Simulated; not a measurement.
# Rock-salt MgSe: LA phonon frequency at L by level of theory

No measured value is used here.

```json
[
 {"level (code)": "LDA", "value (cm⁻¹)": "175", "cell (Å³/atom)": "19.59"},
 {"level (code)": "PBE", "value (cm⁻¹)": "168", "cell (Å³/atom)": "20.89"},
 {"level (code)": "r²SCAN", "value (cm⁻¹)": "179", "cell (Å³/atom)": "20.48"}
]
```

Each level is taken at its own relaxed cell. Cutoffs differ between the levels. The program's density-functional and Hartree–Fock values are scalar-relativistic unless marked +SOC, with PAW data made under PBE.

The program is a quantum-chemistry and plane-wave code.
